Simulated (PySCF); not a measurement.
# One shape, several levels: C2H6O (dimethyl ether)

Aim: a comparison of 6 runs (HF/STO-3G, B2PLYP/cc-pVDZ, CAM-B3LYP/cc-pVDZ, M06-2X/cc-pVDZ, PBE0/cc-pVDZ, SCS-MP2/cc-pVDZ) of C2H6O (dimethyl ether). Input form: a Python script.

The results are computed with PySCF 2.14.0.

1 further run of the same task is left out (set aside as unsound or not needed).

## Step 1: The structure to begin with

C2H6O: 9 atoms, total charge 0, spin state singlet. SMILES: `COC`. The coordinates come from a PBE0-D4/def2-TZVP relaxation.

Bond lengths: C1–O2 1.399 Å, O2–C3 1.399 Å, C1–H4 1.100 Å, C1–H5 1.090 Å, C1–H6 1.100 Å, C3–H7 1.100 Å, C3–H8 1.090 Å, C3–H9 1.100 Å. Some angles: C1–O2–C3 112.1°, O2–C1–H4 111.6°, O2–C1–H5 107.7°, O2–C1–H6 111.6°, O2–C3–H7 111.6°, O2–C3–H8 107.7°, O2–C3–H9 111.6°, H4–C1–H5 108.9°, H4–C1–H6 108.2°, H5–C1–H6 108.9°.

## Step 2: The energy at HF/STO-3G (run 1)

The input, job.py:

```python
from pyscf import gto, scf

system = gto.M(
    atom='''
C       -0.413190       0.872670      -0.645330
O        0.563380      -0.127830      -0.595980
C        0.479050      -0.887610       0.575660
H       -1.427650       0.449000      -0.618190
H       -0.283130       1.417120      -1.580990
H       -0.312930       1.577090       0.193180
H       -0.493490      -1.394000       0.659910
H        1.266920      -1.640470       0.540090
H        0.621040      -0.265980       1.471640
''',
    charge=0,
    max_memory=1860,
    verbose=4,
    basis='sto-3g',
)

hf = scf.RHF(system)
hf.conv_tol = 1e-10
hf.kernel()
if not hf.converged:
    hf = hf.newton().run(hf.mo_coeff, hf.mo_occ)

etot = hf.e_tot
print('Final energy', etot)
```

Launch:

```sh
$ OMP_NUM_THREADS=1 python job.py
```

What it wrote:

```text
PySCF version 2.14.0

[... 61 lines left out ...]
converged SCF energy = -152.131473007522
Final energy -152.13147300752172
```

It took 0.52 s on 1 thread of Arm Neoverse V2, shared host; peak memory 0.099 GiB.

## Step 3: The energy at B2PLYP/cc-pVDZ (run 2)

The input, geometry.xyz:

```xyz
9

C     -0.413190     0.872670    -0.645330
O      0.563380    -0.127830    -0.595980
C      0.479050    -0.887610     0.575660
H     -1.427650     0.449000    -0.618190
H     -0.283130     1.417120    -1.580990
H     -0.312930     1.577090     0.193180
H     -0.493490    -1.394000     0.659910
H      1.266920    -1.640470     0.540090
H      0.621040    -0.265980     1.471640
```

The input, calc.py:

```python
from pyscf import gto, dft, mp

molecule = gto.M(
    atom='geometry.xyz',
    basis='cc-pvdz',
    max_memory=1860,
    verbose=3,
    spin=0,
)

mf = dft.RKS(molecule)
mf.xc = '0.53*HF + 0.47*B88, 0.73*LYP'
mf.grids.level = 5
mf.conv_tol = 1e-10
mf.kernel()
if not mf.converged:
    mf = mf.newton().run(mf.mo_coeff, mf.mo_occ)

pt = mp.MP2(mf, frozen=3).run()
e_final = mf.e_tot + 0.27 * pt.e_corr
print('PT2 part  %.8f' % (0.27 * pt.e_corr))
print('Final energy', e_final)
```

Launch:

```sh
$ OMP_NUM_THREADS=1 python calc.py
```

What it wrote:

```text
converged SCF energy = -154.704135177291
E(RMP2) = -155.283319694515  E_corr = -0.579184517223941
E(SCS-RMP2) = -155.281821683734  E_corr = -0.577686506443297
PT2 part  -0.15637982
Final energy -154.86051499694102
```

Run time: 10 s. Hardware: 1 thread of Arm Neoverse V2, shared host; peak memory 0.36 GiB.

Runs 3 to 4 aren't shown in full; the table further down has their settings and results.

## Step 4: The energy at PBE0/cc-pVDZ (run 5)

The input, run.py:

```python
# COC
from pyscf import gto, dft

mol = gto.Mole()
mol.atom = '''
C     -0.780816     1.649107    -1.219497
O      1.064634    -0.241564    -1.126239
C      0.905273    -1.677340     1.087840
H     -2.697868     0.848487    -1.168210
H     -0.535038     2.677969    -2.987638
H     -0.591352     2.980268     0.365057
H     -0.932561    -2.634278     1.247049
H      2.394132    -3.100039     1.020622
H      1.173596    -0.502629     2.780997
'''
mol.basis = 'cc-pvdz'
mol.charge = 0
mol.max_memory = 1860
mol.verbose = 3
mol.unit = 'bohr'
mol.build()

mf = dft.RKS(mol, xc='pbe0')
mf.grids.level = 5
mf.conv_tol = 1e-10
mf.kernel()
if not mf.converged:
    mf = mf.newton().run(mf.mo_coeff, mf.mo_occ)

e_tot = mf.e_tot
print('Final energy', e_tot)
```

Launch:

```sh
$ OMP_NUM_THREADS=1 python run.py
```

What it wrote:

```text
converged SCF energy = -154.846273358961
Final energy -154.846273358961
```

Wall time 10 s (1 thread of Arm Neoverse V2, shared host); peak memory 0.36 GiB.

## Step 5: A single-point energy at SCS-MP2/cc-pVDZ (run 6)

The input, input.py:

```python
from pyscf import gto, scf, mp

system = gto.Mole()
system.atom = '''
C       -0.413190       0.872670      -0.645330
O        0.563380      -0.127830      -0.595980
C        0.479050      -0.887610       0.575660
H       -1.427650       0.449000      -0.618190
H       -0.283130       1.417120      -1.580990
H       -0.312930       1.577090       0.193180
H       -0.493490      -1.394000       0.659910
H        1.266920      -1.640470       0.540090
H        0.621040      -0.265980       1.471640
'''
system.basis = 'cc-pvdz'
system.verbose = 3
system.max_memory = 1860
system.build()

hf = scf.RHF(system)
hf.conv_tol = 1e-10
hf.kernel()
if not hf.converged:
    hf = hf.newton().run(hf.mo_coeff, hf.mo_occ)

pt = mp.MP2(hf, frozen=3).run()
energy = hf.e_tot + 1.2 * pt.e_corr_os + pt.e_corr_ss / 3
print('E = %.10f Eh' % energy)
```

Launch:

```sh
$ OMP_NUM_THREADS=1 python input.py
```

What it wrote:

```text
converged SCF energy = -154.076190864734
E(RMP2) = -154.554211796075  E_corr = -0.478020931341006
E(SCS-RMP2) = -154.553715774298  E_corr = -0.477524909564013
E = -154.5537157743 Eh
```

It took 1.1 s on 1 thread of Arm Neoverse V2, shared host; peak memory 0.16 GiB.

## Step 6: Overview of the runs

| run | level | frozen core orbitals | integration grid | energy (Eh) | dipole moment (D) of the reference | HOMO energy (eV) | LUMO energy (eV) | wall time |
| --- | --- | --- | --- | --- | --- | --- | --- | --- |
| 1 | HF/STO-3G | – | – | -152.131473 | 1.26 | -9.09 | 15.73 | 0.52 s |
| 2 | B2PLYP/cc-pVDZ | 3 | 5 | -154.860515 | 1.27 | -8.74 | 3.04 | 10 s |
| 3 | CAM-B3LYP/cc-pVDZ | – | 5 | -154.949450 | 1.19 | -8.59 | 2.91 | 14 s |
| 4 | M06-2X/cc-pVDZ | – | 5 | -154.952783 | 1.23 | -8.75 | 2.85 | 21 s |
| 5 | PBE0/cc-pVDZ | – | 5 | -154.846273 | 1.17 | -7.16 | 2.05 | 10 s |
| 6 | SCS-MP2/cc-pVDZ | 3 | – | -154.553716 | 1.43 | -11.37 | 5.01 | 1.1 s |

## Step 7: Results

| quantity | value |
| --- | --- |
| run 6: total energy | -154.55372 Eh |
| run 6: dipole moment (Hartree–Fock density) | 1.43 D |
| run 6: HOMO energy (Hartree–Fock orbitals) | -11.37 eV |
| run 6: LUMO energy (Hartree–Fock orbitals) | 5.01 eV |
| run 6: HOMO–LUMO gap (Hartree–Fock orbitals) | 16.39 eV |
| run 6: correlation energy (3 core orbitals frozen) | -477.5 mEh |

What this shows: Over runs 1, 2, 3, 4, 5 the dipole moment (its size) runs from 1.17 D (PBE0/cc-pVDZ) to 1.27 D (B2PLYP/cc-pVDZ). A double hybrid's value is that of its SCF part. Over runs 1, 2, 3, 4, 5 the HOMO–LUMO gap runs from 9.21 eV (PBE0/cc-pVDZ) to 24.82 eV (HF/STO-3G). The two ends differ in method and basis. Totals of different functionals can't be ranked against each other. In run 1 the basis is minimal, so the values are rough. All runs together took 57 s, the longest 21 s.
